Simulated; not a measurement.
Input file:

```yaml
crystal:
  periodic: [false, false, false]
  atoms:
    - {symbol: Al, position_ang: [0.000000, 0.109882, 0.606418]}
    - {symbol: C, position_ang: [0.000000, -0.290874, -1.200151]}
    - {symbol: H, position_ang: [0.000000, 0.524660, -1.932082]}
basis:
  gaussian: {orbitals: cc-pVTZ}
magnetization: {spin_polarized: false}
correlation: {method: mp2, frozen_orbitals: {Al: 20}}
```

```sh
$ dft run in.yaml --threads 1 --pin off --events-out ev --progress --plain --max-ram 2393MiB
```

(1) How does this run end?

Answers

(1) Refused. The input was made wrong on purpose (wrong frozen-orbital counts), so the run isn't a sound calculation of what was asked.
```
Error: "frozen_orbitals" has no count for C
```

The MP2/cc-pVTZ run behind this (3 atoms in its input) lasted 0.03 s of wall time on one thread of Arm Neoverse V1. The host was shared, and the program was a development build.
